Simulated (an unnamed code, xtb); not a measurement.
# Ranking isomers of C4H8F+

7 gas-phase structures of C4H8F+, found in a search over its isomers (lower ones may exist). Each was relaxed with GFN2-xTB; where two conformers were screened, the lower at r2SCAN-D4/def2-SVP is listed:

A. `C[CH+][C@@H](C)F`, a singlet
B. a singlet given by its coordinates
C. a singlet given by its coordinates
D. `C[C+](C)CF`, a singlet
E. `CC[C+](C)F`, a singlet
F. `CC[CH+]CF`, a singlet
G. `C[CH+]CCF`, a singlet

B (Å):

```xyz
13

C    -0.7881   -1.2743   -0.7224
C    -0.0548   -0.6366    0.4373
C     0.9397   -1.7202    0.8672
C     1.4606   -2.2581   -0.4473
F     0.2706   -2.1259   -1.3336
H    -1.1227   -0.6032   -1.5124
H    -1.5680   -1.9802   -0.4329
H    -0.7460   -0.3749    1.2357
H     0.4674    0.2669    0.1210
H     1.7509   -1.3164    1.4694
H     0.4394   -2.5021    1.4393
H     2.2208   -1.6362   -0.9223
H     1.7306   -3.3132   -0.4669
```

Close contacts (Å): C1–C2 1.51, C1–F5 1.49, C2–C3 1.53, C3–C4 1.51, C4–F5 1.49, C1–H6 1.09, C1–H7 1.09, C2–H8 1.09, C2–H9 1.09, C3–H10 1.09, C3–H11 1.09, C4–H12 1.09, C4–H13 1.09.

C (Å):

```xyz
13

C     0.3084   -1.8924   -1.1068
C    -0.2250   -0.5542   -1.3611
C     0.7901    0.7930   -0.5692
C     0.4605    0.4549   -2.1002
F    -0.2711    1.4093   -2.6768
H     1.3799   -1.9714   -1.2721
H    -0.1912   -2.5549   -1.8233
H     0.0472   -2.2716   -0.1200
H    -1.2803   -0.3808   -1.1639
H     0.6874    1.8858   -0.5568
H     1.8015    0.4715   -0.3333
H     0.1206    0.4905    0.2524
H     1.3489    0.2418   -2.6932
```

Close contacts (Å): C1–C2 1.46, C2–C3 1.86, C2–C4 1.43, C3–C4 1.60, C4–F5 1.33, C1–H6 1.09, C1–H7 1.10, C1–H8 1.09, C2–H9 1.09, C3–H10 1.10, C3–H11 1.09, C3–H12 1.10, C4–H13 1.09.

Problem. Make a reasoned guess at their ranking by r2SCAN-D4/def2-SVP single-point energy.

Solution. Calculated order at r2SCAN-D4/def2-SVP: E (0.0), D (6.2), B (18.3), A (18.8), G (19.0), C (20.5), F (23.9) kcal/mol. Less than 1 kcal/mol parts B and A; A and G, so the order within those pairs means little.

Energies above the lowest of each column, in kcal/mol; the last columns are at BLYP-D3(BJ)/def2-SVP geometries and were run for some of them only (a dash: not run or not comparable):

```json
{"structure": "E", "GFN2-xTB": "3.6", "HF/STO-3G": "26.7", "r2SCAN-D4/def2-SVP": "0.0", "BLYP-D3(BJ)/def2-SVP": "0.0", "CCSD(T)/def2-SVP + ΔMP2/def2-TZVPP": "0.0"}
{"structure": "D", "GFN2-xTB": "0.0", "HF/STO-3G": "44.0", "r2SCAN-D4/def2-SVP": "6.2", "BLYP-D3(BJ)/def2-SVP": "6.5", "CCSD(T)/def2-SVP + ΔMP2/def2-TZVPP": "8.2"}
{"structure": "B", "GFN2-xTB": "13.1", "HF/STO-3G": "0.0", "r2SCAN-D4/def2-SVP": "18.3", "BLYP-D3(BJ)/def2-SVP": "15.8", "CCSD(T)/def2-SVP + ΔMP2/def2-TZVPP": "–"}
{"structure": "A", "GFN2-xTB": "16.4", "HF/STO-3G": "60.9", "r2SCAN-D4/def2-SVP": "18.8", "BLYP-D3(BJ)/def2-SVP": "17.8", "CCSD(T)/def2-SVP + ΔMP2/def2-TZVPP": "–"}
{"structure": "G", "GFN2-xTB": "12.9", "HF/STO-3G": "55.3", "r2SCAN-D4/def2-SVP": "19.0", "BLYP-D3(BJ)/def2-SVP": "–", "CCSD(T)/def2-SVP + ΔMP2/def2-TZVPP": "–"}
{"structure": "C", "GFN2-xTB": "15.9", "HF/STO-3G": "64.6", "r2SCAN-D4/def2-SVP": "20.5", "BLYP-D3(BJ)/def2-SVP": "–", "CCSD(T)/def2-SVP + ΔMP2/def2-TZVPP": "–"}
{"structure": "F", "GFN2-xTB": "17.1", "HF/STO-3G": "62.5", "r2SCAN-D4/def2-SVP": "23.9", "BLYP-D3(BJ)/def2-SVP": "–", "CCSD(T)/def2-SVP + ΔMP2/def2-TZVPP": "–"}
```

CCSD(T)/def2-SVP + ΔMP2/def2-TZVPP puts E lowest of those it was run on; GFN2-xTB picks D, HF/STO-3G picks B. Some further structures that were screened fall inside this span and aren't listed. Flexible structures stand in one conformer each, not always the lowest. Frequencies (BLYP-D3(BJ)/def2-SVP) were run for D, E alone. ΔMP2 is the change of the MP2 energy from the smaller to the larger basis.

Over these structures GFN2-xTB departs from r2SCAN-D4/def2-SVP by 2.6 kcal/mol on average once a common shift is removed. The r2SCAN-D4/def2-SVP energy: about 1.8 s on a shared host (unnamed code).

Hardware for the timed runs behind this: 2 threads of Intel Xeon at 2.7 GHz. The machines were shared with other jobs. The unnamed code was a development build.
